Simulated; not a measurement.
**BClH4P (charge -1): composite energy at a relaxed geometry in Python**

A script is to give a composite energy at a relaxed geometry; the system is BClH4P (charge -1). SMILES: P[BH2-]Cl.

All numbers are computed with the Python package of the program. The levels of theory stand in the script.

### 1 The system

Bond lengths: P1–B2 1.939 Å, B2–Cl3 1.853 Å, P1–H4 1.453 Å, P1–H5 1.453 Å, B2–H6 1.191 Å, B2–H7 1.191 Å. Angles: P1–B2–Cl3 109.5°, P1–B2–H6 109.4°, P1–B2–H7 109.7°, Cl3–B2–H6 109.4°, Cl3–B2–H7 109.4°, H6–B2–H7 109.4°, B2–P1–H4 94.0°, B2–P1–H5 93.9°, H4–P1–H5 93.8°.

The script holds or builds the structure itself.

### 2 The script

Input file bclh4p_composite.py:

```python
# -*- coding: utf-8 -*-
import itertools
import warnings

import dft as az
from ase.data import atomic_numbers, covalent_radii
import numpy as np


def main():
    warnings.simplefilter("ignore", az.DeckWarning)

    system = (
        az.Crystal.molecule()
        .atom("P", [1.0903, 0.205, -0.6868])
        .atom("B", [-0.6557, -0.2484, 0.0247])
        .atom("Cl", [-1.9189, 0.9319, -0.6412])
        .atom("H", [1.2626, 1.3505, 0.1902])
        .atom("H", [1.7969, -0.7029, 0.2004])
        .atom("H", [-0.9402, -1.3582, -0.301])
        .atom("H", [-0.635, -0.1779, 1.2138])
    )

    base = (
        system.calculation()
        .basis(gaussian="def2-SVP")
        .functional("r2scan")
        .charge(-1)
    )
    symbols = [site.symbol for site in system.cartesian_sites]
    start = np.array([site.position_ang for site in system.cartesian_sites], dtype=float)
    rep = base.relax(force_tolerance=0.01).run().report
    end = np.array(rep["positions_ang"])
    radius = [covalent_radii[atomic_numbers[s]] for s in symbols]
    span = lambda where, i, j: np.linalg.norm(where[i] - where[j])
    bonded = [(i, j) for i, j in itertools.combinations(range(len(symbols)), 2) if min(span(start, i, j), span(end, i, j)) < 1.2 * (radius[i] + radius[j])]
    print("pair        before    after (A)")
    for i, j in bonded:
        print(f"{symbols[i]}{i}-{symbols[j]}{j}".ljust(10), f"{span(start, i, j):8.4f} {span(end, i, j):8.4f}")

    minimum = az.Crystal.molecule()
    for symbol, place in zip(symbols, end):
        minimum = minimum.atom(symbol, place.tolist())
    at_minimum = minimum.calculation().charge(-1)
    level = lambda method, basis: at_minimum.basis(gaussian=basis).correlation(method).run().report
    small, large, cluster = level("mp2", "cc-pVDZ"), level("mp2", "cc-pVTZ"), level("ccsd_t", "cc-pVDZ")
    corr = lambda each: (each["free_energy_ev"] - each["reference_energy_ev"]) / 27.211386246
    mp2_limit = (27 * corr(large) - 8 * corr(small)) / 19
    pieces = {"HF / cc-pVTZ": large["reference_energy_ev"] / 27.211386246, "MP2 correlation, DZ-TZ limit": mp2_limit, "CCSD(T) - MP2 / cc-pVDZ": corr(cluster) - corr(small)}
    for name, value in pieces.items():
        print(f"{name:32s} {value:14.6f} Ha")
    print(f"{'sum':32s} {sum(pieces.values()):14.6f} Ha")
    print("T1 diagnostic", round(cluster["correlation"]["coupled_cluster"]["t1_diagnostic"], 4))


if __name__ == "__main__":
    main()
```

### 3 The calls as engine input

The package turns the script's settings into the engine's input (first run):

```yaml
crystal:
  periodic: [false, false, false]
  atoms:
    - { symbol: P, position_ang: [1.0903, 0.205, -0.6868] }
    - { symbol: B, position_ang: [-0.6557, -0.2484, 0.0247] }
    - { symbol: Cl, position_ang: [-1.9189, 0.9319, -0.6412] }
    - { symbol: H, position_ang: [1.2626, 1.3505, 0.1902] }
    - { symbol: H, position_ang: [1.7969, -0.7029, 0.2004] }
    - { symbol: H, position_ang: [-0.9402, -1.3582, -0.301] }
    - { symbol: H, position_ang: [-0.635, -0.1779, 1.2138] }
basis:
  gaussian:
    orbitals: def2-SVP
hamiltonian:
  xc: r2scan
total_charge: -1.0
relax:
  f_tol: 0.01
```

### 4 Launch

On the command line:

```
$ python bclh4p_composite.py
```

The log of the run:

```text
pair        before    after (A)
P0-B1        1.9392   2.0043
P0-H3        1.4529   1.4390
P0-H4        1.4528   1.4414
B1-Cl2       1.8526   1.9353
B1-H5        1.1911   1.2316
B1-H6        1.1914   1.2284
HF / cc-pVTZ                        -827.356299 Ha
MP2 correlation, DZ-TZ limit          -0.536578 Ha
CCSD(T) - MP2 / cc-pVDZ               -0.059709 Ha
sum                                 -827.952586 Ha
T1 diagnostic 0.0098
```

Wall time 34 s (1 thread of Arm Neoverse V1, shared host); peak memory 0.32 GiB.

### 5 Path of the relaxation of run 0

Relaxation path:

| step | energy from step 1 (eV) | largest force component (eV/Å) |
| --- | --- | --- |
| 1 | 0.0000 | 0.9196 |
| 2 | -0.1304 | 0.4715 |
| 3 | -0.1557 | 0.2438 |
| 4 | -0.1589 | 0.0791 |
| 5 | -0.1593 | 0.0167 |
| 6 | -0.1594 | 0.0195 |
| 7 | -0.1595 | 0.0062 |

Step 1 is the start.

Before: Bond lengths: P1–B2 1.939 Å, B2–Cl3 1.853 Å, P1–H4 1.453 Å, P1–H5 1.453 Å, B2–H6 1.191 Å, B2–H7 1.191 Å. Angles: P1–B2–Cl3 109.5°, P1–B2–H6 109.4°, P1–B2–H7 109.7°, Cl3–B2–H6 109.4°, Cl3–B2–H7 109.4°, H6–B2–H7 109.4°, B2–P1–H4 94.0°, B2–P1–H5 93.9°, H4–P1–H5 93.8°.

After: Bond lengths: P1–B2 2.004 Å, B2–Cl3 1.935 Å, P1–H4 1.439 Å, P1–H5 1.441 Å, B2–H6 1.232 Å, B2–H7 1.228 Å. Angles: P1–B2–Cl3 107.0°, P1–B2–H6 106.8°, P1–B2–H7 113.0°, Cl3–B2–H6 109.0°, Cl3–B2–H7 108.6°, H6–B2–H7 112.3°, B2–P1–H4 99.9°, B2–P1–H5 97.8°, H4–P1–H5 91.6°.

Run 0 is this relaxation; the runs after it count from 1.

### 6 The runs side by side

One row for each of the 3 runs:

| run | basis | method | energy (eV) | iterations in all | CPU time (s) |
| --- | --- | --- | --- | --- | --- |
| 1 | cc-pVDZ | mp2 | -22522.5837 | 14 | 0.78 |
| 2 | cc-pVTZ | mp2 | -22526.7933 | 14 | 2.6 |
| 3 | cc-pVDZ | ccsd_t | -22524.2084 | 20 | 2.2 |

### 7 Results

```
        quantity           value
   T1 diagnostic          0.0098
composite energy  -827.952586 Ha
   runs compared               3
```

What this shows: All 3 runs converged, in 14 to 20 cycles. A T1 diagnostic under about 0.02 supports a single-reference treatment, as here. Run 0: After 6 moves the largest shift is 0.146 Å, of atom 7 (H). What to keep in mind:
- The sum leaves out core correlation, relativity, the Hartree-Fock basis error and zero-point energy; a DZ-TZ extrapolation is rough.
- Inner cores stay frozen, so this is valence correlation.
- For Al to Cl the sets with a tight d function, cc-pV(X+d)Z, are usual.
- Anions want diffuse functions, which this basis lacks.
